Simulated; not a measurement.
System: CaCO3 (R-3c, No. 167). Method: PBEsol (PAW).

Settings: plane-wave cutoff 520 eV, 8×8×8 k mesh, Fermi–Dirac smearing 0.01 eV, scalar-relativistic PAW data made under PBE.

Shape and atoms are relaxed at each volume.

Pressure at four volumes; x = ln(V/12.153 Å³). One pressure is withheld.

| V (Å³/atom) | x | P (GPa) |
|---|---|---|
| 11.667 | -0.0408 | 3.42 |
| 12.153 | 0.0000 | 0.00 |
| 12.396 | 0.0198 | -1.45 |
| 12.639 | 0.0392 | ? |

**Question.** Pass a parabola P(x) through the three rows shown, estimate the bulk modulus and its pressure derivative near zero pressure, and predict the withheld pressure.

**Answer.** Slopes between the rows: (0.00 − (3.42))/(0.0000 − (-0.0408)) = -83.82 and (-1.45 − (0.00))/(0.0198 − (0.0000)) = -73.23 GPa. Their difference over the span 0.0606 is c = 10.59/0.0606 = 174.8 GPa, so P(x) = 3.42 + (-83.82)(x − (-0.0408)) + 174.8 (x − (-0.0408))(x − (0.0000)). At the middle row B = −dP/dx = −[-83.82 + 174.8 × 0.0408] = 76.7 GPa, and B′ = dB/dP = 2c/B = 4.6. At x = 0.0392 the parabola gives -2.74 GPa; the run gives -2.75 GPa. The Birch–Murnaghan fit to the energies at all volumes has B0 = 76.6 GPa and B′ = 4.4.

Note: the bulk modulus comes from volumes at which shape and atoms were relaxed.

The program is a code for electronic structure.
